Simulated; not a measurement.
The same path of BFH$_{5}$N (8 atoms, charge 0, multiplicity 1) was run 3 times with different band settings. Lost on the way: B1–H2, N5–H8. Made: H2–H8.

Computed with RKS PBE-D4/def2-SVP.

Relaxed end points:

```xyz
8
Properties=species:S:1:pos:R:3
B 0.053 0.100 0.155
H 0.191 -0.638 1.140
F 1.157 0.142 -0.704
H -1.043 0.025 -0.417
N 0.025 1.630 0.830
H 0.906 1.825 1.329
H -0.085 2.351 0.101
H -0.752 1.727 1.498
```

```xyz
8
Properties=species:S:1:pos:R:3
B 0.255 0.625 -0.753
H -0.772 0.163 3.166
F 1.398 -0.004 -1.084
H -0.781 0.309 -1.311
N 0.280 1.627 0.229
H 1.136 1.916 0.706
H -0.552 2.144 0.506
H -0.513 0.383 2.474
```

Common settings: spring 5.0 eV/Å²; optimiser quadratic models (default); force threshold 0.05 eV/Å; iteration limit 60; end points relaxed.

| run | movable images | climbing image | start path |
| --- | --- | --- | --- |
| 1 | 5 | yes | through a guess of the saddle point |
| 2 | 5 | yes | straight line |
| 3 | 6 | no | through a guess of the saddle point |

Q: What does each run give, and how far can it be trusted?

A: Run 1: converged after 12 iterations, highest image 1.360 eV above the first end. Neighbouring images differ by up to 1.2 eV, so the band resolves the path poorly. A vibrational analysis at the climbing image gives one clearly imaginary mode, 1222i cm⁻¹: a first-order saddle point.
Run 2: converged after 19 iterations, highest image 1.360 eV above the first end. Neighbouring images differ by up to 1.2 eV, so the band resolves the path poorly. Another band between the same ends (5 images) ends at a top of the same energy, where a vibrational analysis finds 1 clearly imaginary mode.
Run 3: converged after 16 iterations, highest image 0.950 eV above the first end. No image climbed, so the highest image needn't sit at the top of the path.
The orbitals stay closed-shell, which can raise the energy where a bond breaks towards radicals; this wasn't checked here.

Wall time of the runs: PBE-D4/def2-SVP relaxation (2 runs, 8 atoms), 32 to 35 s each; PBE-D4/def2-SVP vibrational analysis, 42 s; PBE-D4/def2-SVP path search (3 runs, 8 atoms), 85 s to 2.2 min each. They ran on one thread of Arm Neoverse V1. Launch command: `dft run input.yaml --threads 1 --pin off --max-ram 2048MiB --backend cpu --events-out ev --progress --plain --runs-dir out`. This isn't a like-for-like benchmark. The hosts were shared, and the program was a development build.
